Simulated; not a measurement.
Pulling on the C1–C2 bond in C3H8 (SMILES CCC) (multiplicity 1 held, fragments rigid). Energies count from the point at 1.526 Å.
Geometry at that point (charge 0, multiplicity 1):
```xyz
11

C      1.19222     0.50353    -0.08927
C      0.11252    -0.57404    -0.03315
C     -1.29182     0.00462     0.11862
H      2.18798     0.06942    -0.19784
H      1.02867     1.17850    -0.93317
H      1.18948     1.10872     0.82081
H      0.31857    -1.25288     0.79979
H      0.15901    -1.18364    -0.94052
H     -2.04841    -0.78143     0.15672
H     -1.37599     0.59346     1.03552
H     -1.53680     0.66324    -0.71847
```

Restricted levels (R-, RO-) in cc, def2 and unpolarised 6-31G sets keep to the state of the molecule at rest. Active spaces are followed from a long bond inwards. Of the coupled-cluster curves, these end over 12 kcal/mol above U-CCSD(T), on another limit or by the restricted method's failure: R-CCSD/cc-pVDZ. Levels need not reach the same state.

Frozen-core correlation.

Programs: an electronic-structure code (Gaussian basis) for Hartree–Fock, density functionals and correlated methods. Each number belongs to the level named beside it.

Energies in kcal/mol.

```tsv
R (Å)	R-SCS-MP2/cc-pVDZ	R-CCSD/cc-pVDZ	R-CCSD(T)/cc-pVDZ	FIC-MRCISD+Q on CASSCF(2,2)/cc-pVDZ
1.221	59.8	60.0	60.1	60.3
1.374	11.7	11.7	11.9	11.9
1.526	0.0	0.0	0.0	0.0
1.679	5.5	5.5	5.3	5.2
1.832	18.5	18.4	17.8	17.8
2.061	41.9	41.7	40.3	40.1
2.290	64.4	63.7	61.1	60.7
2.671	94.5	92.4	86.6	85.6
3.053	114.0	110.5	99.9	98.9
3.511	124.9	122.1	104.1	105.3
4.121	121.7	128.4	100.9	107.5
4.885	98.6	130.9	96.0	108.0
```

Doubts at one or more of the structures used: a restricted determinant that unrestricted orbitals would lower (R-SCS-MP2/cc-pVDZ, R-CCSD/cc-pVDZ, R-CCSD(T)/cc-pVDZ); other coupled-cluster roots lie near (R-CCSD/cc-pVDZ, R-CCSD(T)/cc-pVDZ).

The program is a quantum-chemistry and plane-wave code.
